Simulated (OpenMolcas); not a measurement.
# TPSSh/ANO-S-VDZ run of C4H6O (Cyclobutanone)

We compute the energy of C4H6O (Cyclobutanone). 

The calculation is run with OpenMolcas 26.06.

13 further runs of the same task are left out: 13 set aside as unsound or not needed.

## Step 1: The system as given

C4H6O: 11 atoms, total charge 0, spin state singlet. As SMILES, `O=C1CCC1`. The coordinates come from a GFN2-xTB relaxation.

Bond lengths: O1–C2 1.196 Å, C2–C3 1.514 Å, C3–C4 1.540 Å, C2–C5 1.514 Å, C4–C5 1.540 Å, C3–H6 1.089 Å, C3–H7 1.089 Å, C4–H8 1.087 Å, C4–H9 1.087 Å, C5–H10 1.089 Å, C5–H11 1.089 Å. Some angles: O1–C2–C3 133.9°, O1–C2–C5 133.9°, C3–C2–C5 92.3°, C2–C3–C4 88.8°, C3–C4–C5 90.2°, C2–C5–C4 88.8°, C2–C3–H6 113.8°, C2–C3–H7 113.7°, C4–C3–H6 115.8°, C4–C3–H7 115.7°.

## Step 2: The energy at TPSSh/ANO-S-VDZ

Contents of struct.xyz:

```xyz
11

O     -1.126330     1.742680    -1.093740
C     -0.552200     0.854080    -0.536070
C      0.067160     0.704220     0.836910
C      0.473450    -0.732780     0.459980
C     -0.164010    -0.554720    -0.930820
H     -0.647340     0.795380     1.653060
H      0.888260     1.394090     1.023900
H      1.547210    -0.902110     0.440100
H      0.005810    -1.502320     1.069060
H      0.522060    -0.599220    -1.774860
H     -1.014070    -1.199300    -1.147540
```

Contents of job.input:

```
&GATEWAY
 Coord=struct.xyz
 Basis=ANO-S-VDZ
 Group=NoSym

&SEWARD

&SCF
 KSDFT=HYB_MGGA_XC_TPSSH
 Thresholds=1e-11 1e-08 1e-08 1e-07
 PrOrbitals=0
```

The run is started by

```
$ export MOLCAS_MEM=1860
$ pymolcas job.input > job.log
```

The log of the run:

```text
--- Start Module: gateway ---
[...]
--- Stop Module: gateway /rc=_RC_ALL_IS_WELL_ ---
--- Start Module: seward ---
[...]
      Basis functions           57
--- Stop Module: seward /rc=_RC_ALL_IS_WELL_ ---
[...]
--- Start Module: scf ---
[...]
       Convergence after  16 Iterations
[...]
::    Total KS-DFT energy                            -231.2010086645
[...]
      Total spin, S                                     0.0000000000
[...]
      Total electronic charge=   38.000000
      Total            charge=   -0.000000
[...]
      Dipole Moment (debye):
      Origin of the operator (angstrom)=   -0.2686    0.4154   -0.2607
                   X=  1.6000E+00               Y= -2.4755E+00               Z=  1.5538E+00           Total=  3.3320E+00
      Quadrupole Moment (debye*angstrom):
[...]
--- Stop Module: scf /rc=_RC_ALL_IS_WELL_ ---
[...]
```

Run time: 14 s. Hardware: 1 thread of Arm Neoverse V1, shared host; peak memory 0.39 GiB.

## Step 3: Summary of results

Level: TPSSh/ANO-S-VDZ.

```
     quantity          value
 total energy  -231.20101 Eh
dipole moment         3.33 D
  HOMO energy       -6.49 eV
  LUMO energy       -1.36 eV
HOMO–LUMO gap        5.14 eV
```
